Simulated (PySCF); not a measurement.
PySCF input (CCSD(T)/cc-pVDZ) for N2 in an excited, triplet state (the ground state is a singlet):

```python
from pyscf import gto, scf, mp, cc as ccmod

mol = gto.M(
    atom='''
    N    -0.00000000   -0.00000000   -0.63622826
    N     0.00000000    0.00000000    0.63622826
    ''',
    basis='cc-pvdz',
    charge=0,
    spin=2,
    symmetry='D2h',
    verbose=4,
)

mf = scf.UHF(mol)
mf.conv_tol = 1e-10
mf.max_cycle = 100
mf.kernel()
mp2 = mp.MP2(mf, frozen=2).run()
cc = ccmod.CCSD(mf, frozen=2)
cc.max_cycle = 100
cc.kernel()
et = cc.ccsd_t()
print(f'E(CCSD(T)) = {cc.e_tot + et:.9f}')
```

Output:

```
PySCF version 2.14.0

[INPUT] verbose = 4
[INPUT] num. atoms = 2
[INPUT] num. electrons = 14
[INPUT] charge = 0
[INPUT] spin (= nelec alpha-beta = 2S) = 2
[INPUT] symmetry D2h subgroup None
[INPUT] Mole.unit = angstrom
[INPUT] Symbol           X                Y                Z      unit          X                Y                Z       unit  Magmom
[INPUT]  1 N      0.000000000000   0.000000000000  -0.636228260000 AA    0.000000000000   0.000000000000  -1.202297164109 Bohr   0.0
[INPUT]  2 N      0.000000000000   0.000000000000   0.636228260000 AA    0.000000000000   0.000000000000   1.202297164109 Bohr   0.0

nuclear repulsion = 20.377657646864
point group symmetry = Dooh, use subgroup D2h
symmetry origin: [0. 0. 0.]
symmetry axis x: [1. 0. 0.]
symmetry axis y: [0. 1. 0.]
symmetry axis z: [0. 0. 1.]
num. orbitals of irrep Ag = 7
num. orbitals of irrep B1g = 1
num. orbitals of irrep B2g = 3
num. orbitals of irrep B3g = 3
num. orbitals of irrep Au = 1
num. orbitals of irrep B1u = 7
num. orbitals of irrep B2u = 3
num. orbitals of irrep B3u = 3
number of shells = 10
number of NR pGTOs = 52
number of NR cGTOs = 28
basis = cc-pvdz
ecp = {}

******** <class 'pyscf.scf.uhf_symm.SymAdaptedUHF'> ********
method = SymAdaptedUHF
initial guess = minao
damping factor = 0
level_shift factor = 0
DIIS = <class 'pyscf.scf.diis.CDIIS'>
diis_start_cycle = 1
diis_space = 8
diis_damp = 0
SCF conv_tol = 1e-10
SCF conv_tol_grad = None
SCF max_cycles = 100
direct_scf = True
direct_scf_tol = 1e-13
number electrons alpha = 8  beta = 6
Freeze 0 electrons in irreps []
    14 free electrons in irreps Ag B1g B2g B3g Au B1u B2u B3u
Set gradient conv threshold to 1e-05
init E= -108.469974084354
alpha HOMO (B2g) = 0.010357284191906  LUMO (B3g) = 0.0103572841919068
beta  HOMO (B3u) = -0.37631497513635  LUMO (Ag) = -0.351340866624798

WARN: HOMO 0.010357284191906 >= LUMO -0.351340866624798

WARN: alpha-Ag HOMO -0.351340866624798 > system LUMO -0.351340866624798

WARN: alpha-B2g HOMO 0.010357284191906 > system LUMO -0.351340866624798

WARN: beta-Ag LUMO -0.351340866624798 < system HOMO 0.010357284191906

cycle= 1 E= -108.628683433557  delta_E= -0.159  |g|= 0.281  |ddm|= 1.33
alpha HOMO (B2g) = -0.437608423140603  LUMO (B3g) = 0.00929363437672581
beta  HOMO (B3u) = -0.546914086234328  LUMO (Ag) = -0.165617419781443
  HOMO = -0.437608423141  LUMO = -0.165617419781  gap/eV = 7.40125
cycle= 2 E= -108.672967697447  delta_E= -0.0443  |g|= 0.0892  |ddm|= 0.331
alpha HOMO (B2g) = -0.391867671445033  LUMO (B3g) = 0.0763351576859681
beta  HOMO (B3u) = -0.475134007494573  LUMO (Ag) = -0.0852663675515877
  HOMO = -0.391867671445  LUMO = -0.0852663675516  gap/eV = 8.34305
cycle= 3 E= -108.677597425585  delta_E= -0.00463  |g|= 0.0309  |ddm|= 0.0781
alpha HOMO (B2g) = -0.406216622822446  LUMO (B3g) = 0.0767772058265677
beta  HOMO (B3u) = -0.474914468579903  LUMO (Ag) = -0.0780784407347737
  HOMO = -0.406216622822  LUMO = -0.0780784407348  gap/eV = 8.92909
cycle= 4 E= -108.67854505625  delta_E= -0.000948  |g|= 0.00426  |ddm|= 0.0599
alpha HOMO (B2g) = -0.406784963731649  LUMO (B3g) = 0.0763010889301046
beta  HOMO (B3u) = -0.473971824758018  LUMO (Ag) = -0.0782039573337259
  HOMO = -0.406784963732  LUMO = -0.0782039573337  gap/eV = 8.94114
cycle= 5 E= -108.678564093776  delta_E= -1.9e-05  |g|= 0.000961  |ddm|= 0.00777
alpha HOMO (B2g) = -0.406858552412964  LUMO (B3g) = 0.0763597066162314
beta  HOMO (B3u) = -0.473564245944849  LUMO (Ag) = -0.0780694261337476
  HOMO = -0.406858552413  LUMO = -0.0780694261337  gap/eV = 8.94681
cycle= 6 E= -108.678565096891  delta_E= -1e-06  |g|= 0.000184  |ddm|= 0.00155
alpha HOMO (B2g) = -0.406914543360893  LUMO (B3g) = 0.076323424828439
beta  HOMO (B3u) = -0.473525125029321  LUMO (Ag) = -0.0781400450911898
  HOMO = -0.406914543361  LUMO = -0.0781400450912  gap/eV = 8.94641
cycle= 7 E= -108.678565132825  delta_E= -3.59e-08  |g|= 2.65e-05  |ddm|= 0.000349
alpha HOMO (B2g) = -0.406916291781858  LUMO (B3g) = 0.0763192275029221
beta  HOMO (B3u) = -0.473525872625675  LUMO (Ag) = -0.078150540197981
  HOMO = -0.406916291782  LUMO = -0.078150540198  gap/eV = 8.94617
cycle= 8 E= -108.678565133507  delta_E= -6.82e-10  |g|= 3.05e-06  |ddm|= 6.04e-05
alpha HOMO (B2g) = -0.406917224726933  LUMO (B3g) = 0.0763193518030101
beta  HOMO (B3u) = -0.473526092050841  LUMO (Ag) = -0.0781508624012428
  HOMO = -0.406917224727  LUMO = -0.0781508624012  gap/eV = 8.94619
cycle= 9 E= -108.678565133515  delta_E= -7.93e-12  |g|= 5.26e-07  |ddm|= 4.82e-06
alpha HOMO (B2g) = -0.406917098668411  LUMO (B3g) = 0.0763193430683637
beta  HOMO (B3u) = -0.473526124561976  LUMO (Ag) = -0.0781509158080205
  HOMO = -0.406917098668  LUMO = -0.078150915808  gap/eV = 8.94618
Extra cycle  E= -108.678565133515  delta_E= -2.27e-13  |g|= 2.53e-07  |ddm|= 4.85e-07
converged SCF energy = -108.678565133515  <S^2> = 2.0282401  2S+1 = 3.0187681

******** <class 'pyscf.mp.ump2.UMP2'> ********
nocc = (np.int64(6), np.int64(4)), nmo = (26, 26)
frozen orbitals 2
E(UMP2) = -108.990331937079  E_corr = -0.311766803563418
E(SCS-UMP2) = -108.976585259908  E_corr = -0.298020126392458
E_corr(same-spin) = -0.0878077360195887
E_corr(oppo-spin) = -0.223959067543829

******** <class 'pyscf.cc.uccsd.UCCSD'> ********
CC2 = 0
CCSD nocc = (np.int64(6), np.int64(4)), nmo = (26, 26)
frozen orbitals 2
max_cycle = 100
direct = 0
conv_tol = 1e-07
conv_tol_normt = 1e-06
diis_space = 6
diis_start_cycle = 0
diis_start_energy_diff = 1e+09
Init t2, MP2 energy = -0.311766806176013
Init E_corr(UCCSD) = -0.311766806176058
cycle = 1  E_corr(UCCSD) = -0.294741641621623  dE = 0.0170251646  norm(t1,t2) = 0.107775
cycle = 2  E_corr(UCCSD) = -0.31432421691722  dE = -0.0195825753  norm(t1,t2) = 0.0364056
cycle = 3  E_corr(UCCSD) = -0.312554663327209  dE = 0.00176955359  norm(t1,t2) = 0.0165117
cycle = 4  E_corr(UCCSD) = -0.315555794191064  dE = -0.00300113086  norm(t1,t2) = 0.00811048
cycle = 5  E_corr(UCCSD) = -0.315403517777504  dE = 0.000152276414  norm(t1,t2) = 0.00182609
cycle = 6  E_corr(UCCSD) = -0.315427718732581  dE = -2.42009551e-05  norm(t1,t2) = 0.00038619
cycle = 7  E_corr(UCCSD) = -0.315435857314964  dE = -8.13858238e-06  norm(t1,t2) = 0.000128313
cycle = 8  E_corr(UCCSD) = -0.315433730416922  dE = 2.12689804e-06  norm(t1,t2) = 5.00334e-05
cycle = 9  E_corr(UCCSD) = -0.315433104045576  dE = 6.26371346e-07  norm(t1,t2) = 2.07749e-05
cycle = 10  E_corr(UCCSD) = -0.315433702199718  dE = -5.98154142e-07  norm(t1,t2) = 5.89848e-06
cycle = 11  E_corr(UCCSD) = -0.315433528523082  dE = 1.73676636e-07  norm(t1,t2) = 2.183e-06
cycle = 12  E_corr(UCCSD) = -0.315433561411178  dE = -3.28880954e-08  norm(t1,t2) = 8.93486e-07
UCCSD converged
E(UCCSD) = -108.9939986949266  E_corr = -0.3154335614111775
UCCSD(T) correction = -0.01585703704059
E(CCSD(T)) = -109.009855732
```

The SCF converged with the beta σg (Ag) orbital empty and one alpha πg* (B2g) orbital filled. The energies are therefore those of one component of the ³Πg state, not of the lowest triplet of N2, A ³Σu⁺ (πu → πg*).
